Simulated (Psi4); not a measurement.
# B2PLYP/6-311+G(d,p) (density fitting, density fitting for correlation, sweep point 8) run of AlH3Cl− (SMILES [H][Al-]([H])([H])[Cl])

What is the vertical electron affinity of AlH3Cl− at B2PLYP/6-311+G** (density fitting, density fitting for correlation, sweep point 8)? 

Program for the calculation: Psi4 1.11.

4 further runs of the same task are left out: 4 set aside as unsound or not needed.

## 1. The structure to begin with

AlH3Cl− has 5 atoms, charge -1, and is taken as a singlet. As SMILES, `[H][Al-]([H])([H])[Cl]`. Geometry: a GFN2-xTB relaxation, a rough one for these elements and not checked as a minimum.

Bond lengths: Al1–Cl2 2.096 Å, Al1–H3 1.609 Å, Al1–H4 1.608 Å, Al1–H5 1.609 Å. Angles: Cl2–Al1–H3 107.0°, Cl2–Al1–H4 107.2°, Cl2–Al1–H5 107.4°, H3–Al1–H4 111.6°, H3–Al1–H5 111.7°, H4–Al1–H5 111.8°.

## 2. The energy at B2PLYP/6-311+G(d,p) (density fitting, density fitting for correlation, sweep point 8)

calc.dat reads:

```
memory 1600 mb

molecule {
  -1 1
  Al    -0.002450     0.000420    -0.134210
  Cl     0.013850    -0.018360     1.961810
  H      1.532100     0.011680    -0.616990
  H     -0.775390     1.334390    -0.590440
  H     -0.768110    -1.328130    -0.620160
  symmetry c1
}

set {
  puream true
  scf_type df
  num_frozen_docc 10
  dft_radial_points 250
  dft_spherical_points 1202
}

e_tot, wfn = energy('b2plyp/6-311+G**', return_wfn=True)
print_variables()
```

On the command line:

```
$ psi4 -i calc.dat -o calc.out -n 1
```

calc.out (excerpt; [...] marks lines left out):

```text
[...]
  Running in c1 symmetry.
[...]
  Nuclear repulsion =   78.229455153542773
[...]
  Multiplicity = 1
[...]
  Nalpha       = 17
  Nbeta        = 17
[...]
    Number of basis functions: 78
[...]
   @DF-RKS iter   1:  -704.13522569816917   -5.05443e-01   4.48495e-03 DIIS/ADIIS
[...]
   @DF-RKS iter   7:  -704.20261817542018   -1.41338e-08   4.16428e-07 DIIS
[...]
    Orbital Energies [Eh]
    ---------------------
    Doubly Occupied:
       1A   -102.700807     2A    -56.819558     3A     -9.698699
       4A     -7.337416     5A     -7.335026     6A     -7.335023
       7A     -4.217548     8A     -2.674618     9A     -2.671689
      10A     -2.671684    11A     -0.722611    12A     -0.302404
      13A     -0.203513    14A     -0.203383    15A     -0.203367
      16A     -0.134025    17A     -0.133666
[...]
  @DF-RKS Final Energy:  -704.20261817542018
   => Energetics <=
    Nuclear Repulsion Energy =             78.2294551535427729
    One-Electron Energy =               -1137.6910285395399569
    Two-Electron Energy =                 378.2901819331206639
    DFT Exchange-Correlation Energy =     -23.0312267225436607
    Empirical Dispersion Energy =           0.0000000000000000
    VV10 Nonlocal Energy =                  0.0000000000000000
    Total Energy =                       -704.2026181754200707
[...]
 Multipole Moments:
 ------------------------------------------------------------------------------------
     Multipole            Electronic (a.u.)      Nuclear  (a.u.)        Total (a.u.)
 ------------------------------------------------------------------------------------
 L = 1.  Multiply by 2.5417464519 to convert [e a0] to [Debye]
 Dipole X            :          0.0298708           -0.0271630            0.0027078
 Dipole Y            :         -0.0554685            0.0423776           -0.0130909
 Dipole Z            :          5.4549960           -4.3269246            1.1280714
 Magnitude           :                                                    1.1281506
[...]
```

Run time: 17 s. Hardware: 1 thread of Intel Xeon Platinum 8488C (Sapphire Rapids), shared host; peak memory 1.2 GiB.

## 3. Doublet [AlH3Cl]2−, same level

alclh3.inp reads:

```
memory 1600 MB

molecule system {
  -2 2
  Al    -0.002450     0.000420    -0.134210
  Cl     0.013850    -0.018360     1.961810
  H      1.532100     0.011680    -0.616990
  H     -0.775390     1.334390    -0.590440
  H     -0.768110    -1.328130    -0.620160
  symmetry c1
}

set {
  basis 6-311+G**
  reference uks
  puream true
  scf_type df
  num_frozen_docc 10
  dft_radial_points 250
  dft_spherical_points 1202
  maxiter 150
}

energy_value, wavefunction = energy('b2plyp', return_wfn=True)
```

On the command line:

```
$ psi4 alclh3.inp alclh3.out -n 1
```

alclh3.out (excerpt; [...] marks lines left out):

```text
[...]
  Running in c1 symmetry.
[...]
  Nuclear repulsion =   78.229455153542773
[...]
  Multiplicity = 2
[...]
  Nalpha       = 18
  Nbeta        = 17
[...]
    Number of basis functions: 78
[...]
   @DF-UKS iter   1:  -703.78548405446782   -1.55701e-01   5.96080e-03 ADIIS/DIIS
[...]
   @DF-UKS iter  10:  -704.03397799941808   -6.93760e-07   6.14730e-07 DIIS
[...]
   @S^2 Observed:                7.500640775E-01
[...]
    Orbital Energies [Eh]
    ---------------------
    Alpha Occupied:
       1A   -102.591063     2A    -56.698863     3A     -9.589127
       4A     -7.227683     5A     -7.225376     6A     -7.225373
       7A     -4.096885     8A     -2.553982     9A     -2.550856
      10A     -2.550851    11A     -0.613157    12A     -0.186601
      13A     -0.092668    14A     -0.092654    15A     -0.086699
      16A     -0.013635    17A     -0.013280    18A      0.189455
    Alpha Virtual:
      19A      0.251924    20A      0.251931    21A      0.259242
      22A      0.324324    23A      0.337369    24A      0.337370
      25A      0.390420    26A      0.401461    27A      0.401907
[...]
  @DF-UKS Final Energy:  -704.03397799941808
   => Energetics <=
    Nuclear Repulsion Energy =             78.2294551535427729
    One-Electron Energy =               -1141.4326677399599248
    Two-Electron Energy =                 382.2379326797579893
    DFT Exchange-Correlation Energy =     -23.0686980927589467
    Empirical Dispersion Energy =           0.0000000000000000
    VV10 Nonlocal Energy =                  0.0000000000000000
    Total Energy =                       -704.0339779994180844
[...]
 Multipole Moments:
 ------------------------------------------------------------------------------------
     Multipole            Electronic (a.u.)      Nuclear  (a.u.)        Total (a.u.)
 ------------------------------------------------------------------------------------
 L = 1.  Multiply by 2.5417464519 to convert [e a0] to [Debye]
 Dipole X            :          0.0659536           -0.0271630            0.0387906
 Dipole Y            :         -0.1043101            0.0423776           -0.0619325
 Dipole Z            :         10.4724421           -4.3269246            6.1455175
 Magnitude           :                                                    6.1459520
[...]
```

It took 36 s on 1 thread of Intel Xeon Platinum 8488C (Sapphire Rapids), shared host; peak memory 1.2 GiB.

## 4. Summary of results

Level: B2PLYP/6-311+G** (density fitting, density fitting for correlation, sweep point 8), 10 core orbitals frozen.

| quantity | value |
| --- | --- |
| singlet AlH3Cl−: total energy | -704.27830 Eh |
| singlet AlH3Cl−: HOMO energy (SCF part's orbitals) | -3.64 eV |
| singlet AlH3Cl−: LUMO energy (SCF part's orbitals) | 4.24 eV |
| singlet AlH3Cl−: HOMO–LUMO gap (to an unbound level, set by the basis) | 7.88 eV |
| doublet [AlH3Cl]2−: total energy | -704.11091 Eh |
| doublet [AlH3Cl]2−: HOMO energy (SCF part's orbitals) (highest over α and β) | 5.16 eV |
| doublet [AlH3Cl]2−: LUMO energy (SCF part's orbitals) (lowest over α and β) | 6.86 eV |
| doublet [AlH3Cl]2−: ⟨S²⟩ | 0.750 |
| vertical electron affinity (to the doublet dianion) | -4.555 eV |

In words: The dianion lies 4.55 eV (439 kJ/mol) above the anion: the electron isn't bound at this level, and such a value depends on the basis. The HOMO (doublet [AlH3Cl]2−) lies at positive energy, 5.16 eV; only total energies tell whether the electron is bound.
